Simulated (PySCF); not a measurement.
# AlH (SMILES [AlH]): levels of theory compared

Aim: a comparison of 6 runs (B2PLYP/def2-TZVPPD, CAM-B3LYP/def2-TZVPPD, M06-L/def2-TZVPPD, wB97M-V/def2-TZVPPD, wB97X/def2-TZVPPD, CCSD(T)/def2-TZVPPD) of AlH. Input form: a Python script.

Program for the calculation: PySCF 2.14.0.

5 further runs of the same task are left out: 1 that didn't finish, 4 set aside as unsound or not needed. Runs told in other sessions of the task aren't counted.

## 1. The system as given

AlH: 2 atoms, total charge 0, spin state singlet. SMILES: `[AlH]`. The Al1–H2 distance was set to 2.420 Å, away from the relaxed value.

## 2. The energy at B2PLYP/def2-TZVPPD (run 1)

Contents of run.py:

```python
from pyscf import gto, dft, mp

mol = gto.Mole()
mol.atom = '''
Al     0.000000     0.000000    -0.806730
H      0.000000     0.000000     1.613470
'''
mol.max_memory = 1860
mol.basis = 'def2-tzvppd'
mol.verbose = 3
mol.build()

mf = dft.RKS(mol, xc='0.53*HF + 0.47*B88, 0.73*LYP')
mf.grids.level = 5
mf.conv_tol = 1e-10
mf.kernel()
if not mf.converged:
    mf = mf.newton().run(mf.mo_coeff, mf.mo_occ)

pt = mp.MP2(mf, frozen=5).run()
e_tot = mf.e_tot + 0.27 * pt.e_corr
print('PT2 part  %.8f' % (0.27 * pt.e_corr))
print(f'total energy: {e_tot:.8f} hartree')
```

Command:

```
$ OMP_NUM_THREADS=1 python run.py
```

The log of the run:

```text
converged SCF energy = -242.79384554858
E(RMP2) = -242.87770790309  E_corr = -0.0838623545106496
E(SCS-RMP2) = -242.890838650544  E_corr = -0.09699310196474
PT2 part  -0.02264284
total energy: -242.81648838 hartree
```

Wall time 2.3 s (1 thread of Arm Neoverse V2, shared host); peak memory 0.29 GiB.

## 3. A single-point energy at CAM-B3LYP/def2-TZVPPD (run 2)

Contents of job.py:

```python
from pyscf import gto, dft

mol = gto.M(
    atom='''
Al     0.000000     0.000000    -1.524499
H      0.000000     0.000000     3.049016
''',
    verbose=3,
    max_memory=1860,
    spin=0,
    basis='def2-tzvppd',
    charge=0,
    unit='bohr',
)

mf = dft.RKS(mol)
mf.xc = 'cam-b3lyp'
mf.conv_tol = 1e-10
mf.grids.level = 5
mf.kernel()
if not mf.converged:
    mf = mf.newton().run(mf.mo_coeff, mf.mo_occ)

e_final = mf.e_tot
print('Final energy', e_final)
```

Command:

```
$ OMP_NUM_THREADS=1 python job.py
```

The log of the run:

```text
converged SCF energy = -242.937377498842
Final energy -242.93737749884238
```

Run time: 3.3 s. Hardware: 1 thread of Arm Neoverse V2, shared host; peak memory 0.29 GiB.

Run 3 isn't shown in full; the table further down has it.

## 4. A single-point energy at wB97M-V/def2-TZVPPD (run 4)

Contents of job.py:

```python
from pyscf import gto, dft

mol = gto.M(
    atom='''
Al     0.000000     0.000000    -1.524499
H      0.000000     0.000000     3.049016
''',
    max_memory=1860,
    unit='bohr',
    verbose=3,
    basis='def2-tzvppd',
    spin=0,
)

mf = dft.RKS(mol, xc='wb97m-v')
mf.nlcgrids.level = 1
mf.grids.level = 5
mf.conv_tol = 1e-10
mf.kernel()
if not mf.converged:
    mf = mf.newton().run(mf.mo_coeff, mf.mo_occ)

energy = mf.e_tot
print('E(%s) = %.9f' % ('WB97M-V', energy))
```

Command:

```
$ OMP_NUM_THREADS=1 python job.py
```

The log of the run:

```text
converged SCF energy = -242.917257403599
E(WB97M-V) = -242.917257404
```

Run time: 7.8 s. Hardware: 1 thread of Arm Neoverse V2, shared host; peak memory 0.33 GiB.

Run 5 isn't shown in full; the table further down has it.

## 5. A single-point energy at CCSD(T)/def2-TZVPPD (run 6)

Contents of job.py:

```python
from pyscf import gto, scf, cc

mol = gto.M(
    atom='''
Al   0.000000   0.000000  -0.806730
H    0.000000   0.000000   1.613470
''',
    verbose=3,
    charge=0,
    max_memory=1860,
    spin=0,
    basis='def2-tzvppd',
)

mf = scf.RHF(mol)
mf.conv_tol = 1e-10
mf.kernel()
if not mf.converged:
    mf = mf.newton().run(mf.mo_coeff, mf.mo_occ)

mycc = cc.CCSD(mf, frozen=5)
mycc.kernel()
e_t = mycc.ccsd_t()
e_tot = mycc.e_tot + e_t
print('E(%s) = %.9f' % ('CCSD(T)', e_tot))
```

Command:

```
$ OMP_NUM_THREADS=1 python job.py
```

The log of the run:

```text
converged SCF energy = -242.408348218256
E(CCSD) = -242.4949919689977  E_corr = -0.08664375074158676
CCSD(T) correction = -0.00217899342841199
E(CCSD(T)) = -242.497170962
```

Wall time 2.2 s (1 thread of Arm Neoverse V2, shared host); peak memory 0.2 GiB.

## 6. All runs side by side

```
run                  level  frozen core orbitals  nlc grid  energy (Eh)  dipole moment (D) of the reference  HOMO energy (eV)  LUMO energy (eV)  wall time
  1     B2PLYP/def2-TZVPPD                     5         –  -242.816488                                3.53             -6.41             -1.22      2.3 s
  2  CAM-B3LYP/def2-TZVPPD                     –         –  -242.937377                                3.48             -6.82             -1.24      3.3 s
  3      M06-L/def2-TZVPPD                     –         –  -242.922896                                3.29             -4.90             -2.56      4.8 s
  4    wB97M-V/def2-TZVPPD                     –         1  -242.917257                                3.84             -7.45             -0.49      7.8 s
  5      wB97X/def2-TZVPPD                     –         –  -242.922317                                3.48             -7.78             -0.35      3.3 s
  6    CCSD(T)/def2-TZVPPD                     5         –  -242.497171                                3.65             -7.75              0.35      2.2 s
```

## 7. Outcome

| quantity | value |
| --- | --- |
| run 6: total energy | -242.49717 Eh |
| run 6: dipole moment (Hartree–Fock density) | 3.65 D |
| run 6: HOMO energy (Hartree–Fock orbitals) | -7.75 eV |
| run 6: LUMO energy (Hartree–Fock orbitals) | 0.35 eV |
| run 6: HOMO–LUMO gap (Hartree–Fock orbitals) | 8.10 eV |
| run 6: correlation energy (5 core orbitals frozen) | -88.8 mEh |
| run 6: (T) correction | -2.18 mEh |
| run 6: T1 diagnostic | 0.026 |

**Reading.** Over runs 1, 2, 3, 4, 5 the dipole moment (its size) runs from 3.29 D (M06-L/def2-TZVPPD) to 3.84 D (wB97M-V/def2-TZVPPD). Over runs 1, 2, 3, 4, 5 the HOMO–LUMO gap runs from 2.33 eV (M06-L/def2-TZVPPD) to 7.43 eV (wB97X/def2-TZVPPD). Totals of different functionals can't be ranked against each other. In all runs a closed-shell determinant meets a far-stretched bond; if it breaks into open shells, such a determinant describes it badly, and no broken-symmetry solution was shown. All runs together took 24 s, the longest 7.8 s.
